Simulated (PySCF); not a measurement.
C₂H₇N, triplet, at the geometry of the source list (a higher spin typed on purpose: for a closed-shell molecule this is an excited state); BHANDHLYP/6-31G run with PySCF.

This input is right and runs as meant.

PySCF was given this input:
```python
from pyscf import gto, scf, dft

mol = gto.M(
    atom='''
C     1.04690000    0.47420000   -0.02310000
C    -0.08440000   -0.53690000   -0.15580000
N    -1.36830000    0.14150000   -0.05070000
H     2.00860000   -0.01540000   -0.15110000
H     0.93950000    1.25090000   -0.77570000
H     1.02360000    0.94200000    0.96030000
H     0.04840000   -1.33170000    0.59900000
H    -0.04560000   -1.00550000   -1.14360000
H    -2.12820000   -0.52960000   -0.10670000
H    -1.44060000    0.61050000    0.84750000
''',
    basis='6-31g',
    spin=2,
    verbose=4,
)

mf = dft.UKS(mol)
mf.xc = 'bhandhlyp'
mf.kernel()
```

It converges to -134.77807 Eh.

Edit:
```diff
 mf = dft.UKS(mol)
-mf.xc = 'bhandhlyp'
+mf.xc = '50*HF + 0.5*B88, LYP'
 mf.kernel()
```

**Question.** Predict the outcome of the edited job.

**Answer.** Exact exchange was typed in per cent. The run doesn't converge: `SCF not converged.`.

Edit:
```diff
 mf = dft.UKS(mol)
-mf.xc = 'bhandhlyp'
+mf.xc = '0.5*HF + B88, LYP'
 mf.kernel()
```

**Question.** Predict the outcome of the edited job.

**Answer.** The exchange weights add up to more than one. The run ends without an error, but with the wrong result: -144.61524 Eh against -134.77807 Eh for the correct input (-9.84 Eh). Signs: functional in use 0.5*HF + B88, LYP in place of bhandhlyp; <S^2> 2.01 in place of 2.00.
